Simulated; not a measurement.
## Molecular dynamics of CH$_{5}$B

Input file:

```yaml
crystal:
  periodic: [false, false, false]
  atoms:
    - { symbol: B, position_ang: [-0.000116, -0.015853, 0.022867] }
    - { symbol: C, position_ang: [-0.011509, -0.071512, 1.573857] }
    - { symbol: H, position_ang: [-0.964853, -0.374466, 2.028732] }
    - { symbol: H, position_ang: [0.82588, -0.615967, 2.032198] }
    - { symbol: H, position_ang: [0.132094, 0.993725, 1.858228] }
    - { symbol: H, position_ang: [1.036829, -0.092913, -0.594261] }
    - { symbol: H, position_ang: [-1.018326, 0.176987, -0.60012] }
basis:
  gaussian: { orbitals: def2-SVPD }
hamiltonian:
  xc: pbe0
md:
  timestep: 0.25
  n_steps: 150
  ensemble: nvt_nose_hoover
  temperature: 500.0
  initial_velocities: maxwell_boltzmann
  seed: 60999
  nose_hoover: { tau: 20.0, chain_length: 3 }
```

Command:

```bash
$ dft run input.yaml --threads 1 --pin off --max-ram 2048MiB --backend cpu --events-out ev --progress --plain --runs-dir out
```

It starts from a relaxed structure.

Output, in part (one step line in 2, the closing report, with atoms numbered from 0):

```
md step     0: t =     0.00 fs  T =   500.0 K  F+E_penalty+E_count = -1790.45677089 eV  E_kin = 0.323150 eV  conserved = -1790.13362089 eV  (23 SCF iters)
md step     2: t =     0.50 fs  T =   484.1 K  F+E_penalty+E_count = -1790.44648552 eV  E_kin = 0.312896 eV  conserved = -1790.13359082 eV  (27 SCF iters)
md step     4: t =     1.00 fs  T =   439.9 K  F+E_penalty+E_count = -1790.41781093 eV  E_kin = 0.284328 eV  conserved = -1790.13349896 eV  (27 SCF iters)
md step     6: t =     1.50 fs  T =   376.4 K  F+E_penalty+E_count = -1790.37657312 eV  E_kin = 0.243275 eV  conserved = -1790.13336706 eV  (27 SCF iters)
md step     8: t =     2.00 fs  T =   306.4 K  F+E_penalty+E_count = -1790.33107032 eV  E_kin = 0.198024 eV  conserved = -1790.13322825 eV  (28 SCF iters)
md step    10: t =     2.50 fs  T =   243.3 K  F+E_penalty+E_count = -1790.28998996 eV  E_kin = 0.157227 eV  conserved = -1790.13311940 eV  (27 SCF iters)
md step    12: t =     3.00 fs  T =   197.5 K  F+E_penalty+E_count = -1790.26012757 eV  E_kin = 0.127645 eV  conserved = -1790.13306941 eV  (27 SCF iters)
md step    14: t =     3.50 fs  T =   173.9 K  F+E_penalty+E_count = -1790.24461861 eV  E_kin = 0.112402 eV  conserved = -1790.13308811 eV  (27 SCF iters)
md step    16: t =     4.00 fs  T =   170.8 K  F+E_penalty+E_count = -1790.24233266 eV  E_kin = 0.110399 eV  conserved = -1790.13316269 eV  (23 SCF iters)
md step    18: t =     4.50 fs  T =   181.1 K  F+E_penalty+E_count = -1790.24863677 eV  E_kin = 0.117062 eV  conserved = -1790.13326411 eV  (28 SCF iters)
md step    20: t =     5.00 fs  T =   195.1 K  F+E_penalty+E_count = -1790.25715831 eV  E_kin = 0.126084 eV  conserved = -1790.13335894 eV  (28 SCF iters)
md step    22: t =     5.50 fs  T =   203.4 K  F+E_penalty+E_count = -1790.26185772 eV  E_kin = 0.131456 eV  conserved = -1790.13341939 eV  (28 SCF iters)
md step    24: t =     6.00 fs  T =   200.0 K  F+E_penalty+E_count = -1790.25879420 eV  E_kin = 0.129230 eV  conserved = -1790.13342849 eV  (27 SCF iters)
md step    26: t =     6.50 fs  T =   183.5 K  F+E_penalty+E_count = -1790.24722952 eV  E_kin = 0.118615 eV  conserved = -1790.13338224 eV  (28 SCF iters)
md step    28: t =     7.00 fs  T =   158.2 K  F+E_penalty+E_count = -1790.22989880 eV  E_kin = 0.102272 eV  conserved = -1790.13329132 eV  (28 SCF iters)
md step    30: t =     7.50 fs  T =   132.5 K  F+E_penalty+E_count = -1790.21233741 eV  E_kin = 0.085667 eV  conserved = -1790.13318164 eV  (28 SCF iters)
md step    32: t =     8.00 fs  T =   116.8 K  F+E_penalty+E_count = -1790.20126507 eV  E_kin = 0.075489 eV  conserved = -1790.13308940 eV  (28 SCF iters)
md step    34: t =     8.50 fs  T =   119.9 K  F+E_penalty+E_count = -1790.20236054 eV  E_kin = 0.077464 eV  conserved = -1790.13304824 eV  (28 SCF iters)
md step    36: t =     9.00 fs  T =   145.9 K  F+E_penalty+E_count = -1790.21819624 eV  E_kin = 0.094307 eV  conserved = -1790.13307388 eV  (28 SCF iters)
md step    38: t =     9.50 fs  T =   193.0 K  F+E_penalty+E_count = -1790.24724924 eV  E_kin = 0.124709 eV  conserved = -1790.13315590 eV  (28 SCF iters)
md step    40: t =    10.00 fs  T =   253.5 K  F+E_penalty+E_count = -1790.28446610 eV  E_kin = 0.163840 eV  conserved = -1790.13326401 eV  (28 SCF iters)
md step    42: t =    10.50 fs  T =   317.2 K  F+E_penalty+E_count = -1790.32303619 eV  E_kin = 0.205039 eV  conserved = -1790.13336437 eV  (27 SCF iters)
md step    44: t =    11.00 fs  T =   374.2 K  F+E_penalty+E_count = -1790.35643717 eV  E_kin = 0.241813 eV  conserved = -1790.13343449 eV  (28 SCF iters)
md step    46: t =    11.50 fs  T =   416.6 K  F+E_penalty+E_count = -1790.37987554 eV  E_kin = 0.269277 eV  conserved = -1790.13346774 eV  (28 SCF iters)
md step    48: t =    12.00 fs  T =   440.5 K  F+E_penalty+E_count = -1790.39079843 eV  E_kin = 0.284697 eV  conserved = -1790.13346902 eV  (28 SCF iters)
md step    50: t =    12.50 fs  T =   444.6 K  F+E_penalty+E_count = -1790.38870900 eV  E_kin = 0.287360 eV  conserved = -1790.13344596 eV  (28 SCF iters)
md step    52: t =    13.00 fs  T =   430.4 K  F+E_penalty+E_count = -1790.37474857 eV  E_kin = 0.278195 eV  conserved = -1790.13340369 eV  (27 SCF iters)
md step    54: t =    13.50 fs  T =   401.5 K  F+E_penalty+E_count = -1790.35138283 eV  E_kin = 0.259490 eV  conserved = -1790.13334407 eV  (26 SCF iters)
md step    56: t =    14.00 fs  T =   363.2 K  F+E_penalty+E_count = -1790.32223368 eV  E_kin = 0.234735 eV  conserved = -1790.13327019 eV  (28 SCF iters)
md step    58: t =    14.50 fs  T =   322.4 K  F+E_penalty+E_count = -1790.29182280 eV  E_kin = 0.208375 eV  conserved = -1790.13319185 eV  (27 SCF iters)
md step    60: t =    15.00 fs  T =   286.5 K  F+E_penalty+E_count = -1790.26491569 eV  E_kin = 0.185166 eV  conserved = -1790.13312772 eV  (28 SCF iters)
md step    62: t =    15.50 fs  T =   261.5 K  F+E_penalty+E_count = -1790.24536301 eV  E_kin = 0.169023 eV  conserved = -1790.13309996 eV  (28 SCF iters)
md step    64: t =    16.00 fs  T =   250.2 K  F+E_penalty+E_count = -1790.23476865 eV  E_kin = 0.161679 eV  conserved = -1790.13312212 eV  (26 SCF iters)
md step    66: t =    16.50 fs  T =   250.4 K  F+E_penalty+E_count = -1790.23168431 eV  E_kin = 0.161851 eV  conserved = -1790.13318789 eV  (26 SCF iters)
md step    68: t =    17.00 fs  T =   256.2 K  F+E_penalty+E_count = -1790.23198162 eV  E_kin = 0.165550 eV  conserved = -1790.13326964 eV  (23 SCF iters)
md step    70: t =    17.50 fs  T =   259.4 K  F+E_penalty+E_count = -1790.23048920 eV  E_kin = 0.167663 eV  conserved = -1790.13332973 eV  (27 SCF iters)
md step    72: t =    18.00 fs  T =   254.0 K  F+E_penalty+E_count = -1790.22324986 eV  E_kin = 0.164176 eV  conserved = -1790.13333822 eV  (26 SCF iters)
md step    74: t =    18.50 fs  T =   238.3 K  F+E_penalty+E_count = -1790.20935384 eV  E_kin = 0.154037 eV  conserved = -1790.13328737 eV  (27 SCF iters)
md step    76: t =    19.00 fs  T =   216.2 K  F+E_penalty+E_count = -1790.19146759 eV  E_kin = 0.139752 eV  conserved = -1790.13319587 eV  (27 SCF iters)
md step    78: t =    19.50 fs  T =   195.6 K  F+E_penalty+E_count = -1790.17477111 eV  E_kin = 0.126409 eV  conserved = -1790.13310092 eV  (27 SCF iters)
md step    80: t =    20.00 fs  T =   184.9 K  F+E_penalty+E_count = -1790.16475182 eV  E_kin = 0.119533 eV  conserved = -1790.13304092 eV  (28 SCF iters)
md step    82: t =    20.50 fs  T =   190.0 K  F+E_penalty+E_count = -1790.16487589 eV  E_kin = 0.122772 eV  conserved = -1790.13303689 eV  (28 SCF iters)
md step    84: t =    21.00 fs  T =   211.2 K  F+E_penalty+E_count = -1790.17526188 eV  E_kin = 0.136518 eV  conserved = -1790.13308239 eV  (28 SCF iters)
md step    86: t =    21.50 fs  T =   244.6 K  F+E_penalty+E_count = -1790.19295711 eV  E_kin = 0.158090 eV  conserved = -1790.13314986 eV  (27 SCF iters)
md step    88: t =    22.00 fs  T =   283.5 K  F+E_penalty+E_count = -1790.21350705 eV  E_kin = 0.183211 eV  conserved = -1790.13320786 eV  (27 SCF iters)
md step    90: t =    22.50 fs  T =   321.6 K  F+E_penalty+E_count = -1790.23283585 eV  E_kin = 0.207846 eV  conserved = -1790.13323725 eV  (27 SCF iters)
md step    92: t =    23.00 fs  T =   355.0 K  F+E_penalty+E_count = -1790.24847556 eV  E_kin = 0.229448 eV  conserved = -1790.13323674 eV  (27 SCF iters)
md step    94: t =    23.50 fs  T =   382.5 K  F+E_penalty+E_count = -1790.25976043 eV  E_kin = 0.247206 eV  conserved = -1790.13321795 eV  (27 SCF iters)
md step    96: t =    24.00 fs  T =   404.6 K  F+E_penalty+E_count = -1790.26722004 eV  E_kin = 0.261492 eV  conserved = -1790.13319629 eV  (27 SCF iters)
md step    98: t =    24.50 fs  T =   422.4 K  F+E_penalty+E_count = -1790.27168617 eV  E_kin = 0.273003 eV  conserved = -1790.13318352 eV  (27 SCF iters)
md step   100: t =    25.00 fs  T =   436.4 K  F+E_penalty+E_count = -1790.27357185 eV  E_kin = 0.282040 eV  conserved = -1790.13318398 eV  (27 SCF iters)
md step   102: t =    25.50 fs  T =   445.9 K  F+E_penalty+E_count = -1790.27258188 eV  E_kin = 0.288212 eV  conserved = -1790.13319357 eV  (27 SCF iters)
md step   104: t =    26.00 fs  T =   449.7 K  F+E_penalty+E_count = -1790.26792421 eV  E_kin = 0.290626 eV  conserved = -1790.13320175 eV  (28 SCF iters)
md step   106: t =    26.50 fs  T =   446.4 K  F+E_penalty+E_count = -1790.25892588 eV  E_kin = 0.288506 eV  conserved = -1790.13319573 eV  (28 SCF iters)
md step   108: t =    27.00 fs  T =   436.2 K  F+E_penalty+E_count = -1790.24578626 eV  E_kin = 0.281946 eV  conserved = -1790.13316746 eV  (28 SCF iters)
md step   110: t =    27.50 fs  T =   421.5 K  F+E_penalty+E_count = -1790.23004582 eV  E_kin = 0.272407 eV  conserved = -1790.13312066 eV  (28 SCF iters)
md step   112: t =    28.00 fs  T =   406.2 K  F+E_penalty+E_count = -1790.21435638 eV  E_kin = 0.262504 eV  conserved = -1790.13307237 eV  (27 SCF iters)
md step   114: t =    28.50 fs  T =   394.6 K  F+E_penalty+E_count = -1790.20147253 eV  E_kin = 0.255012 eV  conserved = -1790.13304449 eV  (28 SCF iters)
md step   116: t =    29.00 fs  T =   389.3 K  F+E_penalty+E_count = -1790.19296468 eV  E_kin = 0.251575 eV  conserved = -1790.13304827 eV  (28 SCF iters)
md step   118: t =    29.50 fs  T =   389.9 K  F+E_penalty+E_count = -1790.18853923 eV  E_kin = 0.251998 eV  conserved = -1790.13307403 eV  (28 SCF iters)
md step   120: t =    30.00 fs  T =   394.1 K  F+E_penalty+E_count = -1790.18655374 eV  E_kin = 0.254725 eV  conserved = -1790.13309688 eV  (24 SCF iters)
md step   122: t =    30.50 fs  T =   399.5 K  F+E_penalty+E_count = -1790.18540741 eV  E_kin = 0.258199 eV  conserved = -1790.13309620 eV  (28 SCF iters)
md step   124: t =    31.00 fs  T =   405.4 K  F+E_penalty+E_count = -1790.18471729 eV  E_kin = 0.262040 eV  conserved = -1790.13307278 eV  (27 SCF iters)
md step   126: t =    31.50 fs  T =   413.2 K  F+E_penalty+E_count = -1790.18529656 eV  E_kin = 0.267047 eV  conserved = -1790.13304884 eV  (27 SCF iters)
md step   128: t =    32.00 fs  T =   423.9 K  F+E_penalty+E_count = -1790.18792116 eV  E_kin = 0.273991 eV  conserved = -1790.13304943 eV  (28 SCF iters)
md step   130: t =    32.50 fs  T =   436.7 K  F+E_penalty+E_count = -1790.19192624 eV  E_kin = 0.282219 eV  conserved = -1790.13308058 eV  (27 SCF iters)
md step   132: t =    33.00 fs  T =   447.6 K  F+E_penalty+E_count = -1790.19486895 eV  E_kin = 0.289300 eV  conserved = -1790.13312404 eV  (27 SCF iters)
md step   134: t =    33.50 fs  T =   451.9 K  F+E_penalty+E_count = -1790.19361002 eV  E_kin = 0.292076 eV  conserved = -1790.13315048 eV  (27 SCF iters)
md step   136: t =    34.00 fs  T =   446.2 K  F+E_penalty+E_count = -1790.18605600 eV  E_kin = 0.288403 eV  conserved = -1790.13313921 eV  (27 SCF iters)
md step   138: t =    34.50 fs  T =   430.8 K  F+E_penalty+E_count = -1790.17244333 eV  E_kin = 0.278452 eV  conserved = -1790.13308796 eV  (25 SCF iters)
md step   140: t =    35.00 fs  T =   409.9 K  F+E_penalty+E_count = -1790.15553763 eV  E_kin = 0.264941 eV  conserved = -1790.13301084 eV  (27 SCF iters)
md step   142: t =    35.50 fs  T =   390.4 K  F+E_penalty+E_count = -1790.13981493 eV  E_kin = 0.252341 eV  conserved = -1790.13293037 eV  (27 SCF iters)
md step   144: t =    36.00 fs  T =   379.9 K  F+E_penalty+E_count = -1790.13007776 eV  E_kin = 0.245500 eV  conserved = -1790.13286959 eV  (27 SCF iters)
md step   146: t =    36.50 fs  T =   384.0 K  F+E_penalty+E_count = -1790.12999471 eV  E_kin = 0.248173 eV  conserved = -1790.13284679 eV  (28 SCF iters)
md step   148: t =    37.00 fs  T =   405.1 K  F+E_penalty+E_count = -1790.14092687 eV  E_kin = 0.261832 eV  conserved = -1790.13287177 eV  (27 SCF iters)
md step   150: t =    37.50 fs  T =   440.9 K  F+E_penalty+E_count = -1790.16128017 eV  E_kin = 0.284979 eV  conserved = -1790.13294391 eV  (25 SCF iters)
Total energy: -1790.16130711 eV, -65.7872146215 hartree
Atom 0 at     0.007713    -0.034544     0.009027 Å, force    -0.574643     0.813123    -0.319889 eV/Å
Atom 1 at    -0.023372    -0.047461     1.554745 Å, force     0.661949    -0.279662     3.077429 eV/Å
Atom 2 at    -0.922561    -0.391644     2.151228 Å, force     0.212856     0.564837    -1.087755 eV/Å
Atom 3 at     0.754896    -0.713420     2.052058 Å, force    -0.198058     0.654076    -0.797953 eV/Å
Atom 4 at     0.242083     0.981883     2.036840 Å, force    -0.344472    -1.269262    -1.067130 eV/Å
Atom 5 at     1.096285     0.026843    -0.582188 Å, force    -0.747040    -0.193733     0.183970 eV/Å
Atom 6 at    -1.101681     0.097570    -0.557009 Å, force     0.989408    -0.289380     0.011327 eV/Å
Dipole moment:     0.026164    -0.016189     0.166884 e Å
```

The run went to its last step. The conserved energy stayed within 0.12 meV per atom of its start (net change 0.097 meV per atom), so the integration is sound. The mean temperature of the second half is 25 % below the set value. A run of 0.037 ps of so small a system gives no equilibrium averages.

The same pairs are bonded in the first frame and the last. Pairs count as bonded within 1.25 times the sum of covalent radii (0.12 Å more for H–H).

Last frame:

```xyz
7
Properties=species:S:1:pos:R:3
B 0.008 -0.035 0.009
C -0.023 -0.048 1.555
H -0.923 -0.392 2.151
H 0.755 -0.713 2.052
H 0.242 0.982 2.037
H 1.096 0.027 -0.582
H -1.102 0.098 -0.557
```

The run took 3.4 min on 1 thread of Arm Neoverse V1, with other jobs on the host, peak memory 0.13 GiB.
